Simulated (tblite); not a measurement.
Species: C6H8.
SMILES: `CC=C=C=CC`

Level: GFN2-xTB in tblite, geometry and Hessian alike; calculated harmonic values, unscaled, isolated species. This tight-binding method is rough: wavenumbers can miss measured ones by several per cent, in bad cases by 10 to 20.

Harmonic wavenumbers (cm⁻¹): 101.8, 106.9, 140.1, 141.8, 157.6, 292.7, 442.0, 462.5, 516.7, 679.6, 792.7, 805.0, 978.9, 1018.1, 1019.6, 1045.6, 1102.3, 1142.2, 1247.5, 1337.1, 1393.7, 1394.8, 1475.1, 1475.4, 1479.8, 1485.1, 1733.8, 2189.8, 2982.0, 2982.6, 2998.9, 2999.5, 3021.0, 3021.3, 3047.5, 3047.8.

A = 20374, B = 1303, C = 1243 MHz; mass 80.063 u (most abundant isotopes); point group C2h, symmetry number 2.

Problem. What is the zero-point energy?

Solution. Half the sum of the wavenumbers: 25129 cm⁻¹ = 71.85 kcal/mol.

Problem. Give the ideal-gas entropy at 200 K and 1 bar in the rigid-rotor, harmonic-oscillator model (classical rotation).

Solution. Translation 37.10, rotation 24.11, vibration 13.12: S = 74.3 cal/(mol K).

Problem. And Cp and H(200 K) − H(0)?

Solution. Cp = 22.26 cal/(mol K), of which vibrations give 14.31 (their classical limit is 36 R = 71.5); H(200 K) − H(0) = 3.09 kcal/mol without the zero-point energy, 1.50 from vibrations.

Problem. How do the functions run with temperature in this model?

Solution. 
```
T (K)  S (cal/(mol K))  Cp (cal/(mol K))  H − H(0) (kcal/mol)  G − H(0) (kcal/mol)  ln q(vib)
  100             61.1              16.3                 1.16                -4.96       0.91
  300             84.5              28.3                 5.62               -19.73       4.67
  500            101.8              40.1                12.49               -38.40       8.18
  800            123.6              52.6                26.54               -72.31      13.14
 1000            136.0              58.4                37.67               -98.29      16.22
```

q(vib) and H(0) count from the zero-point level.

Problem. Blend soft modes into free rotors: weight 1/[1 + (100 cm⁻¹/ν̃)⁴] for the oscillator and the rest for a rotor with moment μB/(μ + B), μ = h/(8π²ν), B = 10⁻⁴⁴ kg m². What vibrational entropy results?

Solution. 13.01 cal/(mol K) in place of 13.12, which changes −T·S at 200 K by +0.02 kcal/mol.

Problem. What must be added to the electronic energy to get the Gibbs energy at 200 K and 1 bar?

Solution. ZPE + [H(200 K) − H(0)] − T·S = 71.85 + 3.09 − 14.87 = 60.07 kcal/mol.

Hindered rotation and anharmonicity are outside this model.

The run took 0.3 s wall on one thread of an Arm Neoverse V1, no GPU, shared host with 32 logical CPUs at a one-minute load of 28. The figure is for the frequency step alone.
